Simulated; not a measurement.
Reaction (hydrogenolysis of a C–N bond): `C=NC(C)(O)F` + H₂ → `CC(O)F` + `C=N`

Computed with an electronic-structure code on PBE0-D4/def2-TZVP structures; ΔE is electronic, products minus reactants. CCSD(T)/CBS adds triple-zeta CCSD(T) − MP2 to the extrapolated MP2 energy (def2 sets, frozen cores). This one scheme is used for every species. Functionals use def2-TZVPP. One conformer a species, not always the lowest.

```tsv
level	ΔE (kcal/mol)
PBE-D4	-9.2
CCSD(T)/def2-SVP	-7.4
```

**Question.** What does CCSD(T)/CBS give? (Estimate.)

**Answer.** The calculation gave: -10.1 kcal/mol. The listed levels differ from it by 0.9, 2.7 kcal/mol.

Largest T1 diagnostic among the species: 0.012.

Leaving LDA and LC-ωPBE aside and taking each functional with its dispersion term where it has one, the values, not all of them listed here, spread over 3.6 kcal/mol, from B2PLYP to revPBE-D4. LDA lies +5.3 kcal/mol from PBE without D4. In def2-TZVPP, CCSD(T) changes the Hartree–Fock value by +5.6 kcal/mol (the triples alone add +1.5 kcal/mol) and MP2 changes it by +6.9 kcal/mol. From r2SCAN to r2SCAN0 (25 % exact exchange), in def2-TZVPP and without D4, ΔE moves by −1.1 kcal/mol.

CCSD(T)/CBS has its own doubt, a few kJ/mol and more with outer-core shells, so smaller differences from it don't rank the levels.

Wall times of runs on species here (2 to 12 atoms): revPBE-D4/def2-TZVPP single point (4 runs), 0.1 to 7.5 s each; PBE0-D4/def2-TZVP vibrational analysis (4 runs), 0.15 s to 3.9 min each. They ran on 2 to 4 threads of Intel Xeon at 2.5 GHz (where recorded). Some hosts were shared, and the program was a development build.
